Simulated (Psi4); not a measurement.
# C4H7ClO (2-chloroethyl vinyl ether) at r2SCAN/6-31G(d) (spherical functions)

Aim: the energy change on altering one bond length of C4H7ClO (2-chloroethyl vinyl ether) at r2SCAN/6-31G* (spherical functions), from 2 runs. 

Program for the calculation: Psi4 1.11.

1 further run of the same task is left out (it didn't finish). Runs told in other sessions of the task aren't counted.

### 1 Starting point

C4H7ClO has 13 atoms, charge 0, and is taken as a singlet. SMILES: `C=COCCCl`. The shape is that of a PBE0-D4/def2-TZVP optimisation. This is one conformer, not always the lowest.

Bond lengths: C1–C2 1.328 Å, C2–O3 1.347 Å, O3–C4 1.410 Å, C4–C5 1.508 Å, C5–Cl6 1.776 Å, C1–H7 1.081 Å, C1–H8 1.081 Å, C2–H9 1.084 Å, C4–H10 1.096 Å, C4–H11 1.096 Å, C5–H12 1.089 Å, C5–H13 1.089 Å. Some angles: C1–C2–O3 127.8°, C2–O3–C4 116.6°, O3–C4–C5 106.6°, C4–C5–Cl6 109.5°, C1–C2–H9 122.1°, O3–C2–H9 110.1°, C2–C1–H7 118.6°, C2–C1–H8 123.7°, O3–C4–H10 110.5°, O3–C4–H11 110.5°.

### 2 A single-point energy at r2SCAN/6-31G(d) (spherical functions)

File job.json:

```json
{
  "schema_name": "qcschema_input",
  "schema_version": 1,
  "molecule": {
    "schema_name": "qcschema_molecule",
    "schema_version": 2,
    "symbols": ["C", "C", "O", "C", "C", "Cl", "H", "H", "H", "H", "H", "H", "H"],
    "geometry": [4.07035669, -0.45037843, 1.0715881, 2.87072075, 1.48660975, 0.01729099, 0.40339984, 1.653208, -0.58919771, -1.10437484, -0.47498266, -0.04678962, -3.75235358, 0.16544552, -0.88552566, -5.78481072, -2.43236098, -0.26524196, 6.07220026, -0.27862122, 1.43855401, 3.15623947, -2.20302382, 1.58929747, 3.83750464, 3.22328695, -0.48186126, -1.06665591, -0.89230978, 1.98179358, -0.4036455, -2.13824401, -1.06332999, -4.48101307, 1.79384142, 0.13972635, -3.81758692, 0.54751035, -2.9062854],
    "molecular_charge": 0,
    "molecular_multiplicity": 1,
    "fix_symmetry": "c1"
  },
  "driver": "energy",
  "model": {
    "method": "r2scan",
    "basis": "6-31G*"
  },
  "keywords": {
    "puream": true,
    "e_convergence": 1e-09,
    "d_convergence": 1e-08,
    "scf_type": "pk",
    "dft_radial_points": 99,
    "dft_spherical_points": 590,
    "scf_properties": ["WIBERG_LOWDIN_INDICES", "LOWDIN_CHARGES", "MAYER_INDICES"]
  }
}
```

Command:

```
$ psi4 --qcschema job.json -n 1 --memory 2200MB
```

stdout:

```text
[...]
  Running in c1 symmetry.
[...]
  Nuclear repulsion =  277.781626127264133
[...]
  Multiplicity = 1
[...]
  Nalpha       = 28
  Nbeta        = 28
[...]
    Number of basis functions: 102
[...]
   @RKS iter   1:  -691.52244198256165   -1.62331e-01   7.41254e-03 ADIIS/DIIS
[...]
   @RKS iter  12:  -691.83213430087653   -7.16227e-12   9.75395e-09 DIIS
[...]
    Orbital Energies [Eh]
    ---------------------
    Doubly Occupied:
       1A   -101.185460     2A    -19.013209     3A    -10.109822
       4A    -10.107112     5A    -10.099713     6A    -10.025599
       7A     -9.362271     8A     -7.108400     9A     -7.097725
      10A     -7.097501    11A     -1.046924    12A     -0.836916
      13A     -0.742034    14A     -0.695428    15A     -0.611984
      16A     -0.549537    17A     -0.482659    18A     -0.478393
      19A     -0.450543    20A     -0.398458    21A     -0.396627
      22A     -0.389021    23A     -0.352241    24A     -0.315837
      25A     -0.314631    26A     -0.277877    27A     -0.274361
      28A     -0.209285
[...]
  @RKS Final Energy:  -691.83213430087653
   => Energetics <=
    Nuclear Repulsion Energy =            277.7816261272641327
    One-Electron Energy =               -1499.9067302794878742
    Two-Electron Energy =                 591.3203809968233600
    DFT Exchange-Correlation Energy =     -61.0274111454762505
    Empirical Dispersion Energy =           0.0000000000000000
    VV10 Nonlocal Energy =                  0.0000000000000000
    Total Energy =                       -691.8321343008765325
[...]
 Multipole Moments:
 ------------------------------------------------------------------------------------
     Multipole            Electronic (a.u.)      Nuclear  (a.u.)        Total (a.u.)
 ------------------------------------------------------------------------------------
 L = 1.  Multiply by 2.5417464519 to convert [e a0] to [Debye]
 Dipole X            :         -8.7935200            9.1640743            0.3705543
 Dipole Y            :         -2.3019698            2.6145007            0.3125309
 Dipole Z            :         -0.9748050            0.9278683           -0.0469366
 Magnitude           :                                                    0.4870207
[...]
```

The result, in JSON:

```text
{
 "driver": "energy",
 "model": {
  "method": "r2scan",
  "basis": "6-31G*"
 },
 "success": true,
 "return_result": -691.8321343008765,
 "properties": {
  "calcinfo_nbasis": 102,
  "calcinfo_nmo": 102,
  "calcinfo_nalpha": 28,
  "calcinfo_nbeta": 28,
  "calcinfo_natom": 13,
  "nuclear_repulsion_energy": 277.78162612726413,
  "return_energy": -691.8321343008765,
  "scf_one_electron_energy": -1499.9067302794879,
  "scf_two_electron_energy": 591.3203809968234,
  "scf_xc_energy": -61.02741114547625,
  "scf_dipole_moment": [0.3705543026698841, 0.3125309272261352, -0.04693662712153934],
  "scf_total_energy": -691.8321343008765,
  "scf_iterations": 12
 }
}
```

Run time: 2.5 min. Hardware: 1 thread of Intel Xeon Platinum 8259CL at 2.50GHz (Skylake/Cascade Lake), shared host; peak memory 1.1 GiB.

### 3 The distorted shape

File calc.dat:

```
memory 2200 MB

molecule mol {
  C      2.164297    -0.298987     0.887879
  C      1.529477     0.726023     0.329969
  O      0.223827     0.814183     0.009029
  C     -0.574053    -0.312007     0.296059
  C     -1.975303     0.026893    -0.147781
  Cl    -3.050833    -1.347807     0.180459
  H      3.223627    -0.208097     1.082069
  H      1.680567    -1.226447     1.161839
  H      2.041077     1.645033     0.065829
  H     -0.554093    -0.532847     1.369539
  H     -0.203243    -1.192167    -0.241871
  H     -2.360893     0.888603     0.394759
  H     -2.020180     0.289730    -1.537940
  units angstrom
  symmetry c1
}

set {
  basis 6-31G*
  reference rks
  puream true
  e_convergence 1e-09
  d_convergence 1e-08
  scf_type pk
  dft_radial_points 99
  dft_spherical_points 590
}

E, wfn = energy('r2scan', return_wfn=True)
oeprop(wfn, 'DIPOLE', 'MAYER_INDICES', 'MULLIKEN_CHARGES', title='R2SCAN')
```

Command:

```
$ psi4 -n 1 calc.dat calc.out
```

calc.out, shortened:

```text
[...]
  Running in c1 symmetry.
[...]
  Nuclear repulsion =  276.375735559894338
[...]
  Multiplicity = 1
[...]
  Nalpha       = 28
  Nbeta        = 28
[...]
    Number of basis functions: 102
[...]
   @RKS iter   1:  -691.48797099707303   -2.29475e-01   7.32867e-03 ADIIS/DIIS
[...]
   @RKS iter  13:  -691.79611009001042   -2.27374e-12   6.43868e-09 DIIS
[...]
  @RKS Final Energy:  -691.79611009001042
   => Energetics <=
    Nuclear Repulsion Energy =            276.3757355598943377
    One-Electron Energy =               -1497.0786522985467855
    Two-Electron Energy =                 589.8367790139814133
    DFT Exchange-Correlation Energy =     -60.9299723653393315
    Empirical Dispersion Energy =           0.0000000000000000
    VV10 Nonlocal Energy =                  0.0000000000000000
    Total Energy =                       -691.7961100900104157
[...]
 Multipole Moments:
 ------------------------------------------------------------------------------------
     Multipole            Electronic (a.u.)      Nuclear  (a.u.)        Total (a.u.)
 ------------------------------------------------------------------------------------
 L = 1.  Multiply by 2.5417464519 to convert [e a0] to [Debye]
 Dipole X            :         -8.7846969            9.1549214            0.3702245
 Dipole Y            :         -2.4091790            2.6681060            0.2589270
 Dipole Z            :         -0.5958839            0.6443464            0.0484626
 Magnitude           :                                                    0.4543765
[...]
  Mulliken Charges: (a.u.)
   Center  Symbol    Alpha    Beta     Spin     Total
       1     C     3.24000  3.24000  0.00000 -0.47999
       2     C     2.92815  2.92815  0.00000  0.14371
       3     O     4.22650  4.22650  0.00000 -0.45301
       4     C     3.02271  3.02271  0.00000 -0.04542
       5     C     3.20626  3.20626  0.00000 -0.41253
       6    CL     8.51939  8.51939  0.00000 -0.03878
       7     H     0.41074  0.41074  0.00000  0.17851
       8     H     0.41119  0.41119  0.00000  0.17762
       9     H     0.41248  0.41248  0.00000  0.17503
      10     H     0.40664  0.40664  0.00000  0.18672
      11     H     0.40589  0.40589  0.00000  0.18823
[...]
```

Run time: 2.8 min. Hardware: 1 thread of Intel Xeon Platinum 8259CL at 2.50GHz (Skylake/Cascade Lake), shared host; peak memory 1.1 GiB.

### 4 Results

Level: r2SCAN/6-31G* (spherical functions).

| quantity | value |
| --- | --- |
| first shape: total energy | -691.83213 Eh |
| first shape: dipole moment | 1.24 D |
| first shape: HOMO energy | -5.69 eV |
| first shape: LUMO energy | 0.09 eV |
| first shape: HOMO–LUMO gap | 5.78 eV |
| distorted shape: total energy | -691.79611 Eh |
| distorted shape: dipole moment | 1.15 D |
| distorted shape: HOMO energy | -5.70 eV |
| distorted shape: LUMO energy | -0.13 eV |
| distorted shape: HOMO–LUMO gap | 5.58 eV |
| energy change with the C5–H13 bond stretched from 1.089 to 1.415 Å | 0.980 eV |

In words: With the C5–H13 bond stretched from 1.089 to 1.415 Å the energy rises by 0.98 eV (22.6 kcal/mol). The first shape isn't relaxed at this level, so the change isn't measured from a minimum.
